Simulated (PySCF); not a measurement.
# CH5B− (SMILES [BH2-]C) at 3 levels

Wanted: a comparison of 3 runs (UB2PLYP/STO-3G, NEVPT2(3,3)/STO-3G, UCISD/STO-3G) of CH5B−. Input form: a Python script.

The results are computed with PySCF 2.14.0.

2 further runs of the same task are left out: 2 set aside as unsound or not needed.

## Step 1: The molecule

CH5B−: 7 atoms, total charge -1, spin state doublet. SMILES: `[BH2-]C`. Geometry: relaxed at GFN2-xTB.

Bond lengths: B1–C2 1.642 Å, B1–H3 1.245 Å, B1–H4 1.245 Å, C2–H5 1.102 Å, C2–H6 1.114 Å, C2–H7 1.102 Å. Angles: B1–C2–H5 112.7°, B1–C2–H6 114.9°, B1–C2–H7 112.6°, C2–B1–H3 113.3°, C2–B1–H4 113.3°, H5–C2–H6 104.9°, H5–C2–H7 105.8°, H6–C2–H7 104.9°, H3–B1–H4 112.0°.

## Step 2: The energy at UB2PLYP/STO-3G (run 1)

input.py

```python
# [BH2-]C
from pyscf import gto, dft, mp

molecule = gto.Mole()
molecule.atom = '''
B     -0.694701    -1.656685     0.560134
C      0.245400     1.243308    -0.020655
H      1.070360    -3.121979     1.082624
H     -2.099958    -2.532460    -1.110384
H      1.348905     2.059858     1.545550
H      1.472796     1.455524    -1.717761
H     -1.342820     2.552453    -0.339508
'''
molecule.spin = 1
molecule.basis = 'sto-3g'
molecule.charge = -1
molecule.max_memory = 1860
molecule.verbose = 4
molecule.unit = 'bohr'
molecule.build()

mf = dft.UKS(molecule)
mf.xc = '0.53*HF + 0.47*B88, 0.73*LYP'
mf.grids.level = 5
mf.conv_tol = 1e-10
mf.kernel()
if not mf.converged:
    mf = mf.newton().run(mf.mo_coeff, mf.mo_occ)

pt = mp.MP2(mf, frozen=2).run()
energy = mf.e_tot + 0.27 * pt.e_corr
print('PT2 part  %.8f' % (0.27 * pt.e_corr))
print('E(%s) = %.9f' % ('B2PLYP', energy))
```

Launch:

```sh
$ OMP_NUM_THREADS=1 python input.py
```

What it wrote:

```text
PySCF version 2.14.0

[... 58 lines left out ...]
WARN: HOMO 0.0152799336076016 >= LUMO 0.0152799336076014
[... 42 lines left out ...]
converged SCF energy = -64.8030544719685  <S^2> = 0.75340751  2S+1 = 2.0034046
[... 1 line left out ...]
******** <class 'pyscf.mp.ump2.UMP2'> ********
nocc = (np.int64(7), np.int64(6)), nmo = (13, 13)
frozen orbitals 2
E(UMP2) = -64.9082129822657  E_corr = -0.105158510297215
E(SCS-UMP2) = -64.9225152524193  E_corr = -0.119460780450789
E_corr(same-spin) = -0.00776472912215635
E_corr(oppo-spin) = -0.0973937811750586
PT2 part  -0.02839280
E(B2PLYP) = -64.831447270
```

It took 4.5 s on 1 thread of Arm Neoverse V1, shared host; peak memory 0.2 GiB.

## Step 3: The energy at NEVPT2(3,3)/STO-3G (run 2)

job.py

```python
# [BH2-]C
import numpy
from pyscf import gto, scf, mp, mcscf, mrpt

system = gto.Mole()
system.atom = '''
B   -0.367620  -0.876680   0.296410
C    0.129860   0.657930  -0.010930
H    0.566410  -1.652080   0.572900
H   -1.111250  -1.340120  -0.587590
H    0.713810   1.090030   0.817870
H    0.779370   0.770230  -0.909000
H   -0.710590   1.350700  -0.179660
'''
system.verbose = 3
system.charge = -1
system.spin = 1
system.max_memory = 1860
system.basis = 'sto-3g'
system.build()

mf = system.ROHF()
mf.conv_tol = 1e-10
mf.kernel()
if not mf.converged:
    mf = mf.newton().run(mf.mo_coeff, mf.mo_occ)

pt = mp.MP2(scf.addons.convert_to_uhf(mf)).run()
noons, natorbs = mcscf.addons.make_natural_orbitals(pt)
print('natural occupations', numpy.round(noons[:40], 4))
cas = mcscf.CASSCF(mf, 3, 3)
cas.fix_spin_(ss=0.75)
cas.natorb = True
cas.kernel(natorbs)
e_pt2 = mrpt.NEVPT(cas).kernel()
energy = cas.e_tot + e_pt2
print(f'total energy: {energy:.8f} hartree')
```

Launch:

```sh
$ OMP_NUM_THREADS=1 python job.py
```

What it wrote:

```text
converged SCF energy = -64.4619951606383
E(UMP2) = -64.5467266797007  E_corr = -0.0847315190624116
E(SCS-UMP2) = -64.5583061814565  E_corr = -0.0963110208182606
natural occupations [2.     1.9999 1.9924 1.9908 1.9894 1.9874 1.9873 1.9867 0.9998 0.0126
 0.0124 0.0117 0.011  0.0093 0.0092]
CASSCF energy = -64.4785730405778
CASCI E = -64.4785730405778  E(CI) = -1.63491668577566  S^2 = 0.7500000
Sr    (-1)',   E = -0.00012856744941
Si    (+1)',   E = -0.00014478018208
Sijrs (0)  ,   E = -0.05881233542201
Sijr  (+1) ,   E = -0.00244944700624
Srsi  (-1) ,   E = -0.00273895630388
Srs   (-2) ,   E = -0.00025693335655
Sij   (+2) ,   E = -0.00050210564875
Sir   (0)' ,   E = -0.00912939197490
Nevpt2 Energy = -0.074162517343808
total energy: -64.55273556 hartree
```

Run time: 1.2 s. Hardware: 1 thread of Arm Neoverse V1, shared host; peak memory 0.12 GiB.

## Step 4: A single-point energy at UCISD/STO-3G (run 3)

input.py

```python
from pyscf import gto, ci

mol = gto.M(
    atom='''
B   -0.367620  -0.876680   0.296410
C    0.129860   0.657930  -0.010930
H    0.566410  -1.652080   0.572900
H   -1.111250  -1.340120  -0.587590
H    0.713810   1.090030   0.817870
H    0.779370   0.770230  -0.909000
H   -0.710590   1.350700  -0.179660
''',
    basis='sto-3g',
    charge=-1,
    max_memory=1860,
    spin=1,
    verbose=3,
)

mf = mol.UHF()
mf.conv_tol = 1e-10
mf.kernel()
if not mf.converged:
    mf = mf.newton().run(mf.mo_coeff, mf.mo_occ)

cisd = ci.CISD(mf, frozen=2)
cisd.kernel()
etot = cisd.e_tot
print('E(%s) = %.9f' % ('CISD', etot))
```

Launch:

```sh
$ OMP_NUM_THREADS=1 python input.py
```

What it wrote:

```text
converged SCF energy = -64.4637321419537  <S^2> = 0.75776527  2S+1 = 2.0077502
E(UCISD) = -64.57514865333413  E_corr = -0.1114165113804449
E(CISD) = -64.575148653
```

Wall time 0.89 s (1 thread of Arm Neoverse V1, shared host); peak memory 0.12 GiB.

## Step 5: All runs side by side

```
run               level  frozen core orbitals  integration grid  energy (Eh)  HOMO energy (eV)  LUMO energy (eV)   ⟨S²⟩  wall time
  1      UB2PLYP/STO-3G                     2                 5   -64.831447              5.76             15.41  0.753      4.5 s
  2  NEVPT2(3,3)/STO-3G                     –                 –   -64.552736                 –                 –      –      1.2 s
  3        UCISD/STO-3G                     2                 –   -64.575149              3.10             19.25  0.758     0.89 s
```

## Step 6: Summary of results

| quantity | value |
| --- | --- |
| run 3: total energy | -64.57515 Eh |
| run 3: HOMO energy (Hartree–Fock orbitals) (highest over α and β) | 3.10 eV |
| run 3: LUMO energy (Hartree–Fock orbitals) (lowest over α and β) | 19.25 eV |
| run 3: correlation energy (2 core orbitals frozen) | -111.4 mEh |
| run 3: ⟨S²⟩ of the reference determinant | 0.758 |

In words: In runs 1, 2, 3 the HOMO lies above zero, so the outermost electron may be held by the basis alone. In runs 1, 2, 3 the basis is minimal, so the values are rough. All runs together took 6.6 s, the longest 4.5 s.
